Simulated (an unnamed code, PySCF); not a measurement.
Gas-phase reaction (SMILES): N (NH3) → [NH2] (NH2) + H atom; the H-N bond at the site shown breaks (other sites are not compared here).

Structures are relaxed separately at B3LYP-D3(BJ)/def2-TZVP in the unnamed code. Cores are frozen in the correlated levels unless marked. UHF or UKS for open shells. No spin-orbit coupling. Non-relativistic. CBS(X,Y): correlation extrapolated as X^-3; Hartree-Fock from the larger set (for Q and 5 zeta extrapolated as (X+1)exp(-9√X)). Thermal terms are rigid-rotor harmonic-oscillator values from B3LYP-D3(BJ) frequencies (PySCF) at 298.15 K and 1 atm. 1 Eh = 627.5095 kcal/mol. Atoms have translation alone. Electronic entropy comes from spin alone.

```json
[
 {"species": "N (NH3)", "E, CCSD(T)/CBS(cc-pVQZ,cc-pV5Z) (unnamed code) (Eh)": "-56.50471", "E, wB97X-V/def2-TZVPD (unnamed code) (Eh)": "-56.56167", "H - E (Eh)": "0.03799", "G - E (Eh)": "0.01614"},
 {"species": "[NH2] (NH2)", "E, CCSD(T)/CBS(cc-pVQZ,cc-pV5Z) (unnamed code) (Eh)": "-55.82088", "E, wB97X-V/def2-TZVPD (unnamed code) (Eh)": "-55.88029", "H - E (Eh)": "0.02268", "G - E (Eh)": "0.00058"},
 {"species": "H atom", "E, CCSD(T)/CBS(cc-pVQZ,cc-pV5Z) (unnamed code) (Eh)": "-0.50000", "E, wB97X-V/def2-TZVPD (unnamed code) (Eh)": "-0.50049", "H - E (Eh)": "0.00236", "G - E (Eh)": "-0.01065"}
]
```

**Question.** Work out ΔE and ΔH, ΔG, ΔS and the equilibrium constant at 298.15 K at the first level, then ΔH at the second.

**Answer.** 
1. ΔE = [(-55.82088) + (-0.50000)] - [(-56.50471)] = 0.18383 Eh = 115.4 kcal/mol at CCSD(T)/CBS(cc-pVQZ,cc-pV5Z).
2. The terms H - E add up to -0.01295 Eh, so ΔH = (0.18383 + (-0.01295))×627.5095 = 107.2 kcal/mol.
3. The terms G - E add up to -0.02621 Eh, so ΔG = 98.9 kcal/mol, and ΔS = (-0.01295 - (-0.02621))×627509.5/298.15 = 27.9 cal/(mol K).
4. log10 K = -ΔG/(RT ln 10) = -72.5, with RT ln 10 = 1.3642 kcal/mol.
5. With ΔH and ΔS taken as constant, ΔG changes sign near ΔH/ΔS = 3840 K, a rough figure that leaves out heat capacities.
6. At wB97X-V/def2-TZVPD the same steps give ΔE = 113.5 and ΔH = 105.4 kcal/mol, a shift of -1.8 from the first level.
7. Tabulated enthalpies of formation (N (NH3) -10.9 kcal/mol, ATcT 1.112; [NH2] (NH2) 45.1 kcal/mol, G2/97 table; H atom 52.1 kcal/mol, ATcT 1.112) give ΔH = 108.1, so the differences from the tables are -0.9 and -2.7 kcal/mol; the tables hold anharmonic motion, scalar relativity, which both levels lack, and core correlation, which the frozen-core level lacks. The older G2/97 value for NH2 lies above later determinations by an amount comparable to the first difference, so that difference is not a measure of the CCSD(T) level's own error.
